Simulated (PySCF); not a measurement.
**Bonding in `N#CC1CC1`**

C₄H₅N.
Numbering: `[N:1]#[C:2][CH:3]1[CH2:4][CH2:5]1` (hydrogens: H6 on C3; H7, H8 on C4; H9, H10 on C5)

Cartesian coordinates in Å at the PBE0-D3(BJ)/def2-SVP level; atoms count from 1:
```xyz
10
C4H5N angstrom
N      2.1847    1.6879   -0.5704
C      1.2844    1.1265   -0.1051
C      0.1621    0.4324    0.4657
C     -0.0359   -1.0377    0.1791
C     -0.9573   -0.0410   -0.4339
H     -0.1142    0.7911    1.4618
H      0.7007   -1.5270   -0.4621
H     -0.3963   -1.6496    1.0092
H     -0.8554    0.1668   -1.5014
H     -1.9730    0.0514   -0.0429
```

Bond orders from the PBE0/pcSseg-1 density (PySCF). Isolated species at its PBE0-D3(BJ)/def2-SVP geometry, gas phase.

Problem. How far do the computed orders between heavy atoms stray from the drawn ones?

Solution. The largest departure is 0.080, at C5–C3 (drawn single, 0.920) and C3–C4 (drawn single, 0.921).

Problem. Set the Mayer orders of the bonds between heavy atoms beside their lengths.

Solution. 
| bond | drawn as | length (Å) | Mayer order |
| --- | --- | --- | --- |
| N1–C2 | triple | 1.159 | 3.041 |
| C2–C3 | single | 1.438 | 1.006 |
| C3–C4 | single | 1.511 | 0.921 |
| C4–C5 | single | 1.489 | 0.977 |
| C5–C3 | single | 1.512 | 0.920 |

Bonds between the same two heavy elements. C–C: lowest C5–C3 and C3–C4 (0.920, 1.512 Å), highest C2–C3 (1.006, 1.438 Å). Bonds named together lie within 0.004.

Problem. And the bonds to hydrogen?

Solution. C–H: 0.93 to 0.95 (5 bonds).

Problem. Sum the orders of all bonds at each heavy atom with more than one neighbour and set the sums beside the valence in the SMILES.

Solution. C2 4.047 (drawn 4), C3 3.776 (drawn 4), C4 3.801 (drawn 4), C5 3.800 (drawn 4). Orders between atoms that aren't bonded are not in these sums.

Mayer orders depend on the basis set.

The PBE0/pcSseg-1 NMR shielding run behind this (10 atoms in its input) took 6.5 s of wall time on one thread (processor not recorded).
